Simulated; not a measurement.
in.yaml

```yaml
crystal:
  periodic: [false, false, false]
  atoms:
    - {symbol: Ga, position_ang: [0.000000, 0.000000, 1.246988]}
    - {symbol: As, position_ang: [0.000000, 0.000000, -1.178426]}
    - {symbol: H, position_ang: [0.000000, 1.376346, 1.995376]}
    - {symbol: H, position_ang: [0.000000, -1.376346, 1.995376]}
    - {symbol: H, position_ang: [0.000000, 1.673600, -1.327783]}
    - {symbol: H, position_ang: [0.000000, -1.673600, -1.327783]}
basis:
  gaussian: {orbitals: cc-pVDZ}
total_charge: 1
magnetization: {spin_polarized: true, initial_magnetization: 1}
hamiltonian: {xc: {name: PBE0}}
output: {orbitals: {seedname: orbitals}}
```

```sh
$ dft run in.yaml --threads 1 --pin off --events-out ev --progress --plain --max-ram 2393MiB
```

Output:

```
822 factors; integrals over basis functions are off by at most 1.1e-3 eV
mean field evaluation 1: about -113256.5145 eV, gradient 9.2e0 eV
mean field evaluation 2: about -113257.1739 eV, gradient 4.1e0 eV
mean field evaluation 4: about -113257.2989 eV, gradient 8.0e-1 eV
mean field evaluation 8: about -113257.3273 eV, gradient 1.1e-1 eV
mean field evaluation 16: about -113257.3285 eV, gradient 2.0e-4 eV
mean field -113257.32848888 eV, -4162.1300533918 hartree, gradient 5.2e-5 eV, S^2 0.768873; 2 other end points of the search recorded, 0 dependent functions left out
reference -113257.32851765 eV, -4162.1300544493 hartree; 34, 33 occupied and 40, 41 virtual orbitals, 822 factors
Total energy: -113257.32851765 eV, -4162.1300544493 hartree
```

Ran on 1 thread of Intel Xeon Platinum 8259CL, shared host: 7.5 s wall, 0.23 GiB peak host memory.
